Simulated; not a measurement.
Input file:

```yaml
crystal:
  periodic: [false, false, false]
  atoms:
    - {symbol: B, position_ang: [0.000000, 0.000000, 0.000000]}
    - {symbol: N, position_ang: [0.000000, 0.000000, 2.833000]}
basis:
  gaussian: {orbitals: cc-pVDZ}
correlation: {active_space: {window: {electrons: 2, orbitals: 2}, places: [1, 2]}}
```

```sh
$ dft run in.yaml --threads 1 --pin off --events-out ev --progress --plain --max-ram 2393MiB
```

Problem. One thing in this input was set wrong on purpose, beside settings that are merely unusual. What is the gravest fault, and what does the program do?

Solution. Two definitions of the active space. How the run ends: refused.
```
Error: invalid value for `correlation.active_space`: name one of window, places and ras
```

Run time: the calculation behind this (2 atoms in its input) lasted 0.03 s of wall time on one thread of Arm Neoverse V2. The host was shared, so the time is rough. The program was a development build.
